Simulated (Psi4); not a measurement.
# CN− (cyanide): wB97M-V/aug-cc-pVTZ

Aim: the vertical singlet–triplet gap of CN− (cyanide) at wB97M-V/aug-cc-pVTZ, from 2 runs. 

Program for the calculation: Psi4 1.11.

1 further run of the same task is left out (it didn't finish).

## Step 1: The structure to begin with

The species is CN− (2 atoms), meant as a singlet with charge -1. SMILES: `[C-]#N`. The shape is that of a PBE0-D4/def2-TZVPD optimisation.

Bond lengths: C1–N2 1.170 Å.

## Step 2: The energy at wB97M-V/aug-cc-pVTZ

The input, input.in:

```
memory 1.6 GB

molecule {
  -1 1
  C      0.499700    -0.161700     0.257300
  N     -0.499700     0.161700    -0.257300
  symmetry c1
}

set basis aug-cc-pVTZ
set puream true
set e_convergence 1e-09
set d_convergence 1e-08
set scf_type pk
set dft_radial_points 99
set dft_spherical_points 590

energy_value, wavefunction = energy("wb97m-v", return_wfn=True)
```

Launch:

```sh
$ psi4 -i input.in -o input.out -n 1
```

input.out:

```text
[...]
  Running in c1 symmetry.
[...]
  Nuclear repulsion =   19.000956281889884
[...]
  Multiplicity = 1
[...]
  Nalpha       = 7
  Nbeta        = 7
[...]
    Number of basis functions: 92
[...]
   @RKS iter   1:   -92.69890009982609   -8.07272e-01   6.37379e-03 ADIIS/DIIS
[...]
   @RKS iter  10:   -92.87012919281456   -5.30775e-11   6.38095e-09 DIIS
[...]
    Orbital Energies [Eh]
    ---------------------
    Doubly Occupied:
       1A    -14.229349     2A    -10.084090     3A     -0.747216
       4A     -0.265708     5A     -0.174545     6A     -0.174545
       7A     -0.144062
[...]
  @RKS Final Energy:   -92.87012919281456
   => Energetics <=
    Nuclear Repulsion Energy =             19.0009562818898843
    One-Electron Energy =                -166.5652882323026915
    Two-Electron Energy =                  63.4757912344512931
    DFT Exchange-Correlation Energy =      -8.8391486967185315
    Empirical Dispersion Energy =           0.0000000000000000
    VV10 Nonlocal Energy =                  0.0575602198654582
    Total Energy =                        -92.8701291928145594
[...]
 Multipole Moments:
 ------------------------------------------------------------------------------------
     Multipole            Electronic (a.u.)      Nuclear  (a.u.)        Total (a.u.)
 ------------------------------------------------------------------------------------
 L = 1.  Multiply by 2.5417464519 to convert [e a0] to [Debye]
 Dipole X            :         -0.0000000           -0.0000000           -0.0000000
 Dipole Y            :         -0.0000000            0.0000000           -0.0000000
 Dipole Z            :         -0.2292948            0.0015679           -0.2277269
 Magnitude           :                                                    0.2277269
[...]
```

Wall time 17 s (1 thread of Intel Xeon Platinum 8488C (Sapphire Rapids), shared host); peak memory 0.81 GiB.

## Step 3: The triplet

The input, cn.in:

```
memory 1600 mb

molecule {
  -1 3
  C      0.499700    -0.161700     0.257300
  N     -0.499700     0.161700    -0.257300
  symmetry c1
  no_reorient
  no_com
}

set globals {
  reference            uks
  puream               true
  e_convergence        1e-09
  d_convergence        1e-08
  scf_type             pk
  dft_radial_points    99
  dft_spherical_points 590
  maxiter              200
}

energy_value = energy('wb97m-v/aug-cc-pVTZ')
print_variables()
```

Launch:

```sh
$ psi4 -n 1 cn.in cn.out
```

cn.out:

```text
[...]
  Running in c1 symmetry.
[...]
  Nuclear repulsion =   19.000956281889881
[...]
  Multiplicity = 3
[...]
  Nalpha       = 8
  Nbeta        = 6
[...]
    Number of basis functions: 92
[...]
   @UKS iter   1:   -92.40278987286051   -5.11162e-01   7.47203e-03 ADIIS/DIIS
[...]
   @UKS iter  15:   -92.65372240720474   -3.25002e-11   9.73209e-09 DIIS
[...]
   @S^2 Observed:                2.005753793E+00
[...]
    Orbital Energies [Eh]
    ---------------------
    Alpha Occupied:
       1A    -14.317689     2A    -10.227454     3A     -0.846097
       4A     -0.381360     5A     -0.277693     6A     -0.274434
       7A     -0.264546     8A      0.070543
    Alpha Virtual:
       9A      0.173383    10A      0.197233    11A      0.202229
      12A      0.243321    13A      0.253411    14A      0.265749
      15A      0.275755    16A      0.315274    17A      0.370371
      18A      0.421704    19A      0.424613    20A      0.487905
      21A      0.496288    22A      0.524308    23A      0.567641
      24A      0.591857    25A      0.593385    26A      0.654444
[...]
  @UKS Final Energy:   -92.65372240720474
   => Energetics <=
    Nuclear Repulsion Energy =             19.0009562818898807
    One-Electron Energy =                -165.1646635747659104
    Two-Electron Energy =                  62.2295477645133985
    DFT Exchange-Correlation Energy =      -8.7771304738116314
    Empirical Dispersion Energy =           0.0000000000000000
    VV10 Nonlocal Energy =                  0.0575675949695348
    Total Energy =                        -92.6537224072047394
[...]
 Multipole Moments:
 ------------------------------------------------------------------------------------
     Multipole            Electronic (a.u.)      Nuclear  (a.u.)        Total (a.u.)
 ------------------------------------------------------------------------------------
 L = 1.  Multiply by 2.5417464519 to convert [e a0] to [Debye]
 Dipole X            :          0.0452799           -0.9442961           -0.8990162
 Dipole Y            :         -0.0146523            0.3055687            0.2909164
 Dipole Z            :          0.0233150           -0.4862265           -0.4629115
 Magnitude           :                                                    1.0522117
[...]
```

It took 29 s on 1 thread of Intel Xeon Platinum 8488C (Sapphire Rapids), shared host; peak memory 0.81 GiB.

## Step 4: Summary of results

At wB97M-V/aug-cc-pVTZ:

| quantity | value |
| --- | --- |
| singlet: total energy | -92.87013 Eh |
| singlet: HOMO energy | -3.92 eV |
| singlet: LUMO energy | 5.12 eV |
| singlet: HOMO–LUMO gap (to an unbound level, set by the basis) | 9.04 eV |
| triplet: total energy | -92.65372 Eh |
| triplet: HOMO energy (highest over α and β) | 1.92 eV |
| triplet: ⟨S²⟩ | 2.006 |
| vertical energy of the triplet above the singlet | 5.889 eV |

In words: At this shape the triplet lies 5.89 eV (136 kcal/mol) above the singlet. For an anion a state so high probably lies above electron detachment. The HOMO (triplet) lies at positive energy, 1.92 eV; only total energies tell whether the electron is bound.
